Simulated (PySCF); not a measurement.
Run record: geometry optimisation, oxalyl fluoride (`O=C(F)C(=O)F`).

Method: PBE0-D3(BJ)/def2-SVP geometry optimisation, gas phase (PySCF 2.14.0). Start geometry: GFN2-xTB. A driver script takes a list of jobs; this job's settings line and coordinates (Å) are shown.

Command:
```bash
OMP_NUM_THREADS=1 python probes_run.py task.json out
```

Input:
```
{"job": {"xc": "PBE0", "basis": "def2-SVP", "d3": "d3bj", "grid": 1, "kind": "geom"}, "charge": 0, "multiplicity": 1}
O     -1.149281    -1.079985    -0.773893
C     -0.730170    -0.165582    -0.166122
F     -1.531417     0.774305     0.356513
C      0.730946     0.165489     0.160013
O      1.150277     1.079721     0.767889
F      1.532767    -0.771958    -0.365974
```

Output:
```
step   0  E = -425.58716542  max force = 0.015231
step   1  E = -425.57090199  max force = 0.058316
step   2  E = -425.58124438  max force = 0.043821
step   3  E = -425.58806935  max force = 0.007634
step   4  E = -425.58831033  max force = 0.003771
step   5  E = -425.58841531  max force = 0.003270
step   6  E = -425.58844130  max force = 0.000775
step   7  E = -425.58844587  max force = 0.000252
optimisation converged
```

Energies in Eh; «max force» is the largest Cartesian gradient component in Eh/bohr.

**Question.** Give the first gradient maximum in eV/Å.

**Answer.** With 1 Eh/bohr = 51.422 eV/Å, 0.783 eV/Å.

In short: final energy -425.58845 Eh after 7 steps; dipole 0.00 D.

Hardware: one thread, Arm Neoverse V2 (aarch64), on a shared host. Cost: 17 s, 0.35 GiB resident at most.
Labels such as C1 count atoms from 1, the log's own numbers from 0.
